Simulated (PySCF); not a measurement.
# 3,3,3-trifluoropropene (C3H3F3): NMR shifts and electronic excitations at several levels of theory

Aim: compute the NMR shifts and electronic excitations of 3,3,3-trifluoropropene (C3H3F3) (`C=CC(F)(F)F`) at several levels, and see how far they spread and what each costs.

Computed with PySCF 2.14.0, with density-fitted response routines of our own, on a single molecule in the gas phase. Atoms are numbered from 0 throughout.

## (1) The molecule as given

9 atoms, charge 0, multiplicity 1; geometry from: GFN2-xTB. The atoms were then displaced at random by about 0.01 Å, so the start is not that level's minimum.

Bonds of the start (Å): C0–C1 1.32, C1–C2 1.51, C2–F3 1.34, C2–F4 1.34, C2–F5 1.34, C0–H6 1.06, C0–H7 1.11, C1–H8 1.07.

## (2) Relaxing the molecule at PBE0-D3(BJ)/def2-SVP

What the job is given:

```
{"job": {"xc": "PBE0", "basis": "def2-SVP", "d3": "d3bj", "grid": 1, "shake": 0.01, "kind": "geom"}, "charge": 0, "multiplicity": 1}
C      1.366760     0.277370    -0.311250
C      0.337780    -0.497120    -0.001210
C     -1.075590     0.000550     0.199350
F     -1.153610     1.327060     0.039510
F     -1.924210    -0.584560    -0.653270
F     -1.508790    -0.271410     1.442930
H      2.349630    -0.085100    -0.458040
H      1.225320     1.369710    -0.446400
H      0.440510    -1.553670     0.154640
```

Launch:

```
OMP_NUM_THREADS=1 python probes_run.py task.json out
```

The driver reads the jobs from task.json and runs them one after another.

What it wrote:

```text
step   0  E = -414.90607552  max force = 0.028924
step   1  E = -414.90747052  max force = 0.008536
step   2  E = -414.90767710  max force = 0.004483
step   3  E = -414.90778014  max force = 0.004751
step   4  E = -414.90791382  max force = 0.001213
step   5  E = -414.90794604  max force = 0.000616
step   6  E = -414.90797527  max force = 0.000723
step   7  E = -414.90802653  max force = 0.002107
step   8  E = -414.90804318  max force = 0.001440
step   9  E = -414.90804769  max force = 0.000389
optimisation converged
```

Wall time 39 s (1 thread of Intel Xeon Platinum 8375C at 2.90GHz, shared host); peak memory 0.41 GiB.

Step by step:

| step | energy from step 0 (eV) | largest force component (eV/Å) |
| --- | --- | --- |
| 0 | 0.0000 | 1.4873 |
| 1 | -0.0380 | 0.4389 |
| 2 | -0.0436 | 0.2305 |
| 3 | -0.0464 | 0.2443 |
| 4 | -0.0500 | 0.0624 |
| 5 | -0.0509 | 0.0317 |
| 6 | -0.0517 | 0.0372 |
| 7 | -0.0531 | 0.1083 |
| 8 | -0.0535 | 0.0740 |
| 9 | -0.0537 | 0.0200 |

Close pairs (by a distance rule), those that changed most:

| bond | before (Å) | after (Å) | change (Å) |
| --- | --- | --- | --- |
| C0–H6 | 1.058 | 1.092 | +0.035 |
| C1–H8 | 1.073 | 1.094 | +0.021 |
| C1–C2 | 1.512 | 1.495 | -0.017 |
| C0–H7 | 1.110 | 1.093 | -0.017 |
| C2–F5 | 1.345 | 1.339 | -0.006 |
| C0–C1 | 1.325 | 1.329 | +0.004 |
| C2–F3 | 1.338 | 1.334 | -0.004 |
| C2–F4 | 1.338 | 1.338 | -0.000 |

The next job starts from the end point, and lists it.

| at the end point | value |
| --- | --- |
| point group (found at 0.08 Å tolerance) | Cs |
| rotational constants (GHz, main isotopes) | 5.476, 2.959, 2.883 |
| dipole moment (D) | 2.24 |

## (3) NMR shieldings: PBE0/6-31G*

What the job is given:

```
{"job": {"kind": "nmr", "xc": "PBE0", "basis": "6-31G*", "pop": true}, "charge": 0, "multiplicity": 1}
C      1.347092     0.436747    -0.053011
C      0.370873    -0.463855    -0.008711
C     -1.078130    -0.099373     0.032341
F     -1.276234     1.219865     0.007801
F     -1.731652    -0.626855    -1.008717
F     -1.661393    -0.575371     1.139102
H      2.395032     0.130099    -0.083737
H      1.128523     1.507566    -0.060772
H      0.563956    -1.540496    -0.001432
```

Method: GIAO PBE0/6-31G* NMR shielding, non-relativistic, gas phase.

What it wrote:

```text
coarse grid: 8376 points
cycle   1  E = -415.0783216218  dE =  8.893e-01  |g| = 8.786e-01  |ddm| = 2.827e+00
cycle   2  E = -414.9539602316  dE =  1.244e-01  |g| = 1.263e+00  |ddm| = 1.186e+00
cycle   3  E = -415.2121652052  dE = -2.582e-01  |g| = 8.497e-02  |ddm| = 7.291e-01
cycle   4  E = -415.2135355241  dE = -1.370e-03  |g| = 4.442e-02  |ddm| = 1.071e-01
cycle   5  E = -415.2140047786  dE = -4.693e-04  |g| = 1.236e-02  |ddm| = 4.064e-02
cycle   6  E = -415.2140438725  dE = -3.909e-05  |g| = 1.621e-03  |ddm| = 1.128e-02
cycle   7  E = -415.2140444377  dE = -5.653e-07  |g| = 4.509e-04  |ddm| = 1.733e-03
final grid: 84552 points
cycle   8  E = -415.2063362538  dE = -1.924e-05  |g| = 7.480e-03  |ddm| = 1.647e-02
cycle   9  E = -415.2063299943  dE =  6.260e-06  |g| = 9.900e-03  |ddm| = 1.220e-02
cycle  10  E = -415.2063475712  dE = -1.758e-05  |g| = 6.453e-04  |ddm| = 6.398e-03
cycle  11  E = -415.2063476627  dE = -9.150e-08  |g| = 1.936e-04  |ddm| = 6.146e-04
cycle  12  E = -415.2063476696  dE = -6.922e-09  |g| = 9.434e-05  |ddm| = 2.143e-04
cycle  13  E = -415.2063476718  dE = -2.217e-09  |g| = 1.565e-05  |ddm| = 8.594e-05
cycle  14  E = -415.2063476719  dE = -5.139e-11  |g| = 4.536e-06  |ddm| = 1.458e-05
converged SCF energy = -415.2063476719

GIAO shielding tensors (ppm)
atom      isotropic    diamagn.    paramagn.     s11        s22        s33       span
  0 C       75.009     257.965    -182.956    -31.184     75.591    180.620    211.804
  1 C       70.090     257.837    -187.747    -33.669     86.950    156.988    190.657
  2 C       73.945     239.424    -165.479     67.007     75.041     79.788     12.781
  3 F      296.740     474.845    -178.105    218.364    309.262    362.595    144.231
  4 F      276.366     472.051    -195.685    201.722    279.567    347.810    146.089
  5 F      275.966     472.071    -196.105    200.870    278.874    348.155    147.285
  6 H       26.382      29.208      -2.826     23.940     25.880     29.328      5.388
  7 H       26.022      30.895      -4.873     22.756     24.903     30.407      7.651
  8 H       26.121      29.440      -3.319     24.925     25.210     28.227      3.303
```

It took 11 s on 1 thread of Intel Xeon Platinum 8375C at 2.90GHz, shared host; peak memory 0.48 GiB.

Shifts follow as δ = σ(reference) − σ, with reference shieldings (ppm) from runs at the same level and on the same kind of geometry: ¹H TMS 31.96, ¹³C TMS 194.1, ¹⁹F CFCl3 198.9. The references are single molecules in the gas phase, so shifts against H2O, NH3, PH3, H3PO4 or CFCl3 are not on the usual liquid scales and can be off by tens of ppm. Atoms listed in one row are averaged.

| atoms | environment | σ (ppm) | δ (ppm) |
| --- | --- | --- | --- |
| C1 | alkene CH | 70.1 | 124.1 |
| C2 | CF3 carbon | 73.9 | 120.2 |
| C0 | terminal =CH2 carbon | 75.0 | 119.1 |
| H7 | hydrogen on a terminal =CH2 carbon | 26.02 | 5.94 |
| H8 | hydrogen on an alkene CH | 26.12 | 5.84 |
| H6 | hydrogen on a terminal =CH2 carbon | 26.38 | 5.58 |
| F3, F4, F5 | fluorine of a CF3 group | 283.0 | -84.1 |

The run also stored atomic charges by several schemes (e):

| atoms | Mulliken | IAO | Hirshfeld | ESP fit |
| --- | --- | --- | --- | --- |
| C0 | -0.37 | -0.26 | -0.07 | -0.34 |
| C1 | -0.25 | -0.20 | -0.07 | -0.20 |
| C2 | 0.93 | 0.81 | 0.25 | 0.48 |
| F3, F4, F5 | -0.30 | -0.28 | -0.09 | -0.16 |

Mayer bond orders: C0–C1 1.94, C1–C2 1.02, C2–F3 0.98, C2–F4 0.97, C2–F5 0.97.

## (4) Nuclear shieldings: PBE0/6-311+G(2d,p)

Settings changed since step 3:

```diff
@@ -1,2 +1,2 @@
-{"job": {"kind": "nmr", "xc": "PBE0", "basis": "6-31G*", "pop": true}, "charge": 0, "multiplicity": 1}
+{"job": {"kind": "nmr", "xc": "PBE0", "basis": "6-311+G(2d,p)", "pop": true}, "charge": 0, "multiplicity": 1}
 C      1.347092     0.436747    -0.053011
```

Method: GIAO PBE0/6-311+G(2d,p) NMR shielding, non-relativistic, gas phase.

What it wrote:

```text
coarse grid: 8376 points
cycle   1  E = -415.2109834927  dE =  9.072e-01  |g| = 8.713e-01  |ddm| = 2.601e+00
cycle   2  E = -415.0841767884  dE =  1.268e-01  |g| = 1.293e+00  |ddm| = 1.046e+00
cycle   3  E = -415.3349986214  dE = -2.508e-01  |g| = 8.338e-02  |ddm| = 6.108e-01
cycle   4  E = -415.3360188536  dE = -1.020e-03  |g| = 5.204e-02  |ddm| = 9.095e-02
cycle   5  E = -415.3366411974  dE = -6.223e-04  |g| = 1.344e-02  |ddm| = 3.625e-02
cycle   6  E = -415.3366825855  dE = -4.139e-05  |g| = 2.154e-03  |ddm| = 9.329e-03
cycle   7  E = -415.3366835707  dE = -9.852e-07  |g| = 4.830e-04  |ddm| = 1.609e-03
final grid: 84552 points
cycle   8  E = -415.3503976026  dE = -4.536e-05  |g| = 5.118e-03  |ddm| = 4.776e-02
cycle   9  E = -415.3503957198  dE =  1.883e-06  |g| = 6.282e-03  |ddm| = 7.352e-03
cycle  10  E = -415.3504034516  dE = -7.732e-06  |g| = 7.669e-04  |ddm| = 3.760e-03
cycle  11  E = -415.3504035308  dE = -7.921e-08  |g| = 2.272e-04  |ddm| = 5.090e-04
cycle  12  E = -415.3504035392  dE = -8.402e-09  |g| = 6.613e-05  |ddm| = 1.537e-04
cycle  13  E = -415.3504035401  dE = -8.339e-10  |g| = 2.403e-05  |ddm| = 5.269e-05
converged SCF energy = -415.3504035401

GIAO shielding tensors (ppm)
atom      isotropic    diamagn.    paramagn.     s11        s22        s33       span
  0 C       58.587     257.405    -198.818    -59.858     59.370    176.248    236.106
  1 C       52.034     252.557    -200.522    -63.334     72.492    146.945    210.278
  2 C       60.279     251.631    -191.352     54.437     60.205     66.194     11.757
  3 F      271.254     473.096    -201.842    184.086    290.736    338.941    154.855
  4 F      250.065     462.048    -211.983    168.155    248.089    333.950    165.795
  5 F      249.642     462.160    -212.518    167.215    247.395    334.316    167.101
  6 H       25.694      29.588      -3.894     23.305     25.170     28.605      5.300
  7 H       25.303      31.274      -5.971     21.824     24.377     29.708      7.883
  8 H       25.338      29.202      -3.865     23.920     24.213     27.880      3.960
```

It took 20 s on 1 thread of Intel Xeon Platinum 8375C at 2.90GHz, shared host; peak memory 0.86 GiB.

In short: δ C1 134.4, C0 127.9, C2 126.2, F3 -82.2, H7 6.21, H8 6.17 ppm (means over like atoms).

## (5) NMR shieldings: PBE0/def2-SVP

Settings changed since step 4:

```diff
@@ -1,2 +1,2 @@
-{"job": {"kind": "nmr", "xc": "PBE0", "basis": "6-311+G(2d,p)", "pop": true}, "charge": 0, "multiplicity": 1}
+{"job": {"kind": "nmr", "xc": "PBE0", "basis": "def2-SVP", "pop": true}, "charge": 0, "multiplicity": 1}
 C      1.347092     0.436747    -0.053011
```

Method: GIAO PBE0/def2-SVP NMR shielding, non-relativistic, gas phase.

What it wrote:

```text
coarse grid: 8376 points
cycle   1  E = -414.7139742350  dE =  8.485e-01  |g| = 8.732e-01  |ddm| = 3.090e+00
cycle   2  E = -414.5914425933  dE =  1.225e-01  |g| = 1.247e+00  |ddm| = 1.408e+00
cycle   3  E = -414.8467213038  dE = -2.553e-01  |g| = 8.201e-02  |ddm| = 8.540e-01
cycle   4  E = -414.8478322491  dE = -1.111e-03  |g| = 4.833e-02  |ddm| = 1.099e-01
cycle   5  E = -414.8484058917  dE = -5.736e-04  |g| = 1.144e-02  |ddm| = 4.610e-02
cycle   6  E = -414.8484383888  dE = -3.250e-05  |g| = 1.786e-03  |ddm| = 1.112e-02
cycle   7  E = -414.8484391291  dE = -7.403e-07  |g| = 3.657e-04  |ddm| = 1.799e-03
final grid: 84552 points
cycle   8  E = -414.9035102064  dE = -2.100e-05  |g| = 6.155e-03  |ddm| = 1.696e-02
cycle   9  E = -414.9035063889  dE =  3.817e-06  |g| = 7.942e-03  |ddm| = 1.067e-02
cycle  10  E = -414.9035182783  dE = -1.189e-05  |g| = 5.880e-04  |ddm| = 5.706e-03
cycle  11  E = -414.9035183497  dE = -7.141e-08  |g| = 1.474e-04  |ddm| = 5.547e-04
cycle  12  E = -414.9035183533  dE = -3.581e-09  |g| = 8.123e-05  |ddm| = 1.849e-04
cycle  13  E = -414.9035183550  dE = -1.661e-09  |g| = 1.572e-05  |ddm| = 8.091e-05
cycle  14  E = -414.9035183550  dE = -5.571e-11  |g| = 4.144e-06  |ddm| = 1.512e-05
converged SCF energy = -414.9035183550

GIAO shielding tensors (ppm)
atom      isotropic    diamagn.    paramagn.     s11        s22        s33       span
  0 C       70.617     253.834    -183.217    -40.938     68.744    184.046    224.983
  1 C       65.435     258.378    -192.943    -43.291     80.703    158.894    202.185
  2 C       69.505     243.984    -174.479     62.968     70.188     75.360     12.393
  3 F      297.293     473.958    -176.665    217.891    313.173    360.816    142.925
  4 F      276.215     470.260    -194.045    199.227    283.516    345.902    146.676
  5 F      275.879     470.304    -194.426    198.467    282.857    346.312    147.845
  6 H       25.685      29.454      -3.769     23.061     25.263     28.732      5.672
  7 H       25.276      31.553      -6.277     21.672     24.195     29.960      8.287
  8 H       25.546      31.043      -5.497     24.313     24.326     27.997      3.684
```

It took 8.2 s on 1 thread of Intel Xeon Platinum 8375C at 2.90GHz, shared host; peak memory 0.51 GiB.

In short: δ C1 128.3, C2 124.2, C0 123.1, F3 -68.5, H7 6.07, H8 5.80 ppm (means over like atoms).

## (6) Nuclear shieldings: PBE0/def2-TZVP

Settings changed since step 5:

```diff
@@ -1,2 +1,2 @@
-{"job": {"kind": "nmr", "xc": "PBE0", "basis": "def2-SVP", "pop": true}, "charge": 0, "multiplicity": 1}
+{"job": {"kind": "nmr", "xc": "PBE0", "basis": "def2-TZVP", "pop": true}, "charge": 0, "multiplicity": 1}
 C      1.347092     0.436747    -0.053011
```

With the program's defaults for keys left out, this is: GIAO PBE0/def2-TZVP NMR shielding, non-relativistic, gas phase.

What it wrote:

```text
coarse grid: 8376 points
cycle   1  E = -415.2636869069  dE =  8.958e-01  |g| = 8.825e-01  |ddm| = 2.398e+00
cycle   2  E = -415.1353084935  dE =  1.284e-01  |g| = 1.306e+00  |ddm| = 9.247e-01
cycle   3  E = -415.3884099486  dE = -2.531e-01  |g| = 8.435e-02  |ddm| = 5.487e-01
cycle   4  E = -415.3894303605  dE = -1.020e-03  |g| = 5.407e-02  |ddm| = 9.027e-02
cycle   5  E = -415.3901048622  dE = -6.745e-04  |g| = 1.323e-02  |ddm| = 3.677e-02
cycle   6  E = -415.3901453424  dE = -4.048e-05  |g| = 2.115e-03  |ddm| = 8.625e-03
cycle   7  E = -415.3901462968  dE = -9.545e-07  |g| = 4.928e-04  |ddm| = 1.511e-03
final grid: 84552 points
cycle   8  E = -415.3939651848  dE = -6.923e-05  |g| = 5.290e-03  |ddm| = 4.287e-02
cycle   9  E = -415.3939633905  dE =  1.794e-06  |g| = 6.307e-03  |ddm| = 6.989e-03
cycle  10  E = -415.3939711296  dE = -7.739e-06  |g| = 8.107e-04  |ddm| = 3.480e-03
cycle  11  E = -415.3939712118  dE = -8.219e-08  |g| = 2.417e-04  |ddm| = 5.237e-04
cycle  12  E = -415.3939712216  dE = -9.810e-09  |g| = 6.906e-05  |ddm| = 1.493e-04
cycle  13  E = -415.3939712225  dE = -9.135e-10  |g| = 2.494e-05  |ddm| = 5.852e-05
converged SCF energy = -415.3939712225

GIAO shielding tensors (ppm)
atom      isotropic    diamagn.    paramagn.     s11        s22        s33       span
  0 C       57.531     255.473    -197.942    -62.170     58.920    175.843    238.013
  1 C       50.844     258.316    -207.472    -65.798     71.159    147.172    212.971
  2 C       57.007     240.881    -183.875     50.442     57.320     63.258     12.817
  3 F      272.403     470.881    -198.478    184.027    289.805    343.376    159.348
  4 F      251.331     467.337    -216.006    167.911    251.066    335.017    167.106
  5 F      250.904     467.386    -216.481    166.986    250.327    335.400    168.414
  6 H       25.672      29.637      -3.966     23.190     25.188     28.636      5.445
  7 H       25.290      30.919      -5.630     21.733     24.372     29.764      8.031
  8 H       25.316      30.834      -5.518     23.770     24.306     27.872      4.102
```

Run time: 31 s. Hardware: 1 thread of Intel Xeon Platinum 8375C at 2.90GHz, shared host; peak memory 0.9 GiB.

This run: δ C1 135.8, C2 129.6, C0 129.1, F3 -79.4, H7 6.19, H8 6.17 ppm (means over like atoms).

## (7) Nuclear shieldings: PBE0/cc-pVDZ

Settings changed since step 6:

```diff
@@ -1,2 +1,2 @@
-{"job": {"kind": "nmr", "xc": "PBE0", "basis": "def2-TZVP", "pop": true}, "charge": 0, "multiplicity": 1}
+{"job": {"kind": "nmr", "xc": "PBE0", "basis": "cc-pVDZ", "pop": true}, "charge": 0, "multiplicity": 1}
 C      1.347092     0.436747    -0.053011
```

Method: GIAO PBE0/cc-pVDZ NMR shielding, non-relativistic, gas phase.

What it wrote:

```text
coarse grid: 8376 points
cycle   1  E = -415.1010349493  dE =  9.186e-01  |g| = 8.744e-01  |ddm| = 5.362e+00
cycle   2  E = -414.9754916248  dE =  1.255e-01  |g| = 1.256e+00  |ddm| = 2.740e+00
cycle   3  E = -415.2326483570  dE = -2.572e-01  |g| = 8.439e-02  |ddm| = 1.613e+00
cycle   4  E = -415.2339044770  dE = -1.256e-03  |g| = 4.755e-02  |ddm| = 1.857e-01
cycle   5  E = -415.2344551104  dE = -5.506e-04  |g| = 1.156e-02  |ddm| = 7.489e-02
cycle   6  E = -415.2344887567  dE = -3.365e-05  |g| = 1.831e-03  |ddm| = 2.016e-02
cycle   7  E = -415.2344895253  dE = -7.686e-07  |g| = 4.459e-04  |ddm| = 3.189e-03
final grid: 84552 points
cycle   8  E = -415.2389527663  dE = -2.555e-05  |g| = 6.728e-03  |ddm| = 4.497e-02
cycle   9  E = -415.2389479766  dE =  4.790e-06  |g| = 8.786e-03  |ddm| = 2.193e-02
cycle  10  E = -415.2389625490  dE = -1.457e-05  |g| = 6.589e-04  |ddm| = 1.168e-02
cycle  11  E = -415.2389626379  dE = -8.896e-08  |g| = 1.947e-04  |ddm| = 1.291e-03
cycle  12  E = -415.2389626447  dE = -6.729e-09  |g| = 9.502e-05  |ddm| = 3.713e-04
cycle  13  E = -415.2389626469  dE = -2.261e-09  |g| = 1.725e-05  |ddm| = 1.477e-04
cycle  14  E = -415.2389626470  dE = -6.412e-11  |g| = 4.930e-06  |ddm| = 2.953e-05
converged SCF energy = -415.2389626470

GIAO shielding tensors (ppm)
atom      isotropic    diamagn.    paramagn.     s11        s22        s33       span
  0 C       73.453     255.524    -182.071    -37.593     73.677    184.276    221.870
  1 C       66.779     256.964    -190.185    -40.957     83.168    158.124    199.081
  2 C       73.441     247.077    -173.636     66.808     73.736     79.779     12.971
  3 F      295.419     474.006    -178.587    216.653    307.737    361.867    145.213
  4 F      274.562     471.034    -196.472    199.433    278.546    345.706    146.272
  5 F      274.178     471.072    -196.894    198.581    277.935    346.018    147.437
  6 H       25.624      29.354      -3.730     23.019     25.188     28.667      5.648
  7 H       25.214      31.727      -6.513     21.656     24.104     29.881      8.226
  8 H       25.519      31.202      -5.683     24.235     24.434     27.888      3.654
```

Wall time 10 s (1 thread of Intel Xeon Platinum 8375C at 2.90GHz, shared host); peak memory 0.53 GiB.

In short: δ C1 130.0, C2 123.3, C0 123.3, F3 -80.5, H7 6.08, H8 5.77 ppm (means over like atoms).

## (8) Nuclear shieldings: PBE0/cc-pVTZ

Settings changed since step 7:

```diff
@@ -1,2 +1,2 @@
-{"job": {"kind": "nmr", "xc": "PBE0", "basis": "cc-pVDZ", "pop": true}, "charge": 0, "multiplicity": 1}
+{"job": {"kind": "nmr", "xc": "PBE0", "basis": "cc-pVTZ", "pop": true}, "charge": 0, "multiplicity": 1}
 C      1.347092     0.436747    -0.053011
```

Level: GIAO PBE0/cc-pVTZ NMR shielding, non-relativistic, gas phase.

What it wrote:

```text
coarse grid: 8376 points
cycle   1  E = -415.2495879128  dE =  8.885e-01  |g| = 8.828e-01  |ddm| = 5.741e+00
cycle   2  E = -415.1235266008  dE =  1.261e-01  |g| = 1.306e+00  |ddm| = 2.317e+00
cycle   3  E = -415.3735918895  dE = -2.501e-01  |g| = 8.413e-02  |ddm| = 1.370e+00
cycle   4  E = -415.3746178166  dE = -1.026e-03  |g| = 5.380e-02  |ddm| = 1.912e-01
cycle   5  E = -415.3752833540  dE = -6.655e-04  |g| = 1.316e-02  |ddm| = 8.146e-02
cycle   6  E = -415.3753231674  dE = -3.981e-05  |g| = 2.085e-03  |ddm| = 2.041e-02
cycle   7  E = -415.3753240782  dE = -9.108e-07  |g| = 4.948e-04  |ddm| = 3.285e-03
final grid: 84552 points
cycle   8  E = -415.3730100031  dE = -6.717e-05  |g| = 6.528e-03  |ddm| = 6.777e-02
cycle   9  E = -415.3730057427  dE =  4.260e-06  |g| = 8.493e-03  |ddm| = 1.941e-02
cycle  10  E = -415.3730181069  dE = -1.236e-05  |g| = 7.499e-04  |ddm| = 9.942e-03
cycle  11  E = -415.3730181860  dE = -7.914e-08  |g| = 2.680e-04  |ddm| = 1.347e-03
cycle  12  E = -415.3730181995  dE = -1.344e-08  |g| = 1.008e-04  |ddm| = 4.498e-04
cycle  13  E = -415.3730182018  dE = -2.355e-09  |g| = 2.585e-05  |ddm| = 1.657e-04
cycle  14  E = -415.3730182020  dE = -1.434e-10  |g| = 6.614e-06  |ddm| = 3.853e-05
converged SCF energy = -415.3730182020

GIAO shielding tensors (ppm)
atom      isotropic    diamagn.    paramagn.     s11        s22        s33       span
  0 C       59.149     255.341    -196.191    -59.747     60.805    176.390    236.138
  1 C       52.958     257.338    -204.380    -62.507     73.081    148.299    210.806
  2 C       58.771     238.964    -180.193     52.265     59.150     64.896     12.631
  3 F      276.390     472.144    -195.754    188.546    291.480    349.145    160.599
  4 F      255.333     469.153    -213.820    172.705    255.856    337.439    164.734
  5 F      254.940     469.178    -214.238    171.811    255.205    337.802    165.991
  6 H       25.485      30.170      -4.685     22.997     24.951     28.507      5.510
  7 H       25.110      31.024      -5.914     21.580     24.117     29.633      8.053
  8 H       25.166      30.890      -5.723     23.695     24.088     27.715      4.021
```

It took 27 s on 1 thread of Intel Xeon Platinum 8375C at 2.90GHz, shared host; peak memory 0.93 GiB.

This run: δ C1 134.3, C2 128.5, C0 128.1, F3 -79.6, H7 6.18, H8 6.12 ppm (means over like atoms).

[end of part 1 of 2]
